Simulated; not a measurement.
Reaction (substitution at a C–N bond): `CSC(C)N` + H–F → `CSC(C)F` + NH₃

Calculated with an electronic-structure code (gas phase, PBE0-D4/def2-TZVP geometries, no zero-point term in ΔE). CCSD(T)/CBS adds triple-zeta CCSD(T) − MP2 to the extrapolated MP2 energy (def2 sets, frozen cores). This one scheme is used for every species. DFT in def2-TZVPP. B3LYP here is the variant with VWN-RPA as its local correlation; programs differ in this. One conformer a species, not always the lowest.

```csv
level,ΔE (kcal/mol)
r2SCAN-D4,0.5
B3LYP-D4,0.9
ωB97X-V,0.4
PBE0,1.6
HF/def2-TZVPP,-1.3
CCSD/def2-TZVPP,2.6
SCS-MP2/def2-QZVPP,3.7
MP2/CBS(def2),5.7
```

**Question.** What does CCSD(T)/CBS give? (An estimate is asked.)

**Answer.** The calculation gave: +3.5 kcal/mol. The listed levels differ from it by -3.0, -2.6, -3.1, -1.9, -4.8, -0.9, 0.2, 2.2 kcal/mol.

Largest T1 diagnostic among the species: 0.011.

In def2-TZVPP, CCSD(T) changes the Hartree–Fock value by +4.3 kcal/mol (the triples alone add +0.5 kcal/mol) and MP2 changes it by +6.4 kcal/mol. From PBE to PBE0 (25 % exact exchange), in def2-TZVPP and without D4, ΔE moves by +0.9 kcal/mol. The D4 term adds +1.7 kcal/mol with B3LYP and +0.9 kcal/mol with PBE0; it sums over pairs of atoms, weighted by their polarisabilities, and B3LYP, whose exchange is more repulsive, gets the larger term.

CCSD(T)/CBS has its own doubt, a few kJ/mol and more with outer-core shells, so smaller differences from it don't rank the levels.

Wall times of runs on species here (2 to 14 atoms): PBE0-D4/def2-TZVPP single point (4 runs), 0.15 to 4.3 s each; CCSD(T)/def2-TZVPP single point (4 runs), 0.25 s to 6.3 min each. They ran on 2 to 4 threads of various AMD EPYC and Arm Neoverse processors (where recorded). Some hosts were shared, so the times are rough. The program was a development build.
